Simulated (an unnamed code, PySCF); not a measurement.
Complex: HF (SMILES F) (first 2 atoms) with HF (SMILES F); geometry from B3LYP-D3(BJ)/def2-TZVP.
(charge 0, multiplicity 1):
| atom | x (Å) | y (Å) | z (Å) |
|---|---|---|---|
| F | -0.0019 | -0.0457 | 0.2412 |
| H | -0.5306 | -0.7020 | -0.1468 |
| F | -0.1421 | -0.3361 | 2.9375 |
| H | 0.0030 | -0.1143 | 2.0442 |

Counterpoise-corrected where a basis set is named; no monomer relaxation.

Correlated levels freeze the cores. Rows in 6-31G* carry no dispersion term and start afresh at each structure (6-31G* with six Cartesian d functions).

Codes used: unnamed code (Gaussian basis) for Hartree–Fock, density functionals and correlated methods; PySCF for 6-31G* rows, the dispersion terms. Values without a source in brackets are computed.

### Question
What interaction energy does B3LYP/6-31G* give?

### Answer
-5.4 kcal/mol

The unnamed code is a first-principles code.
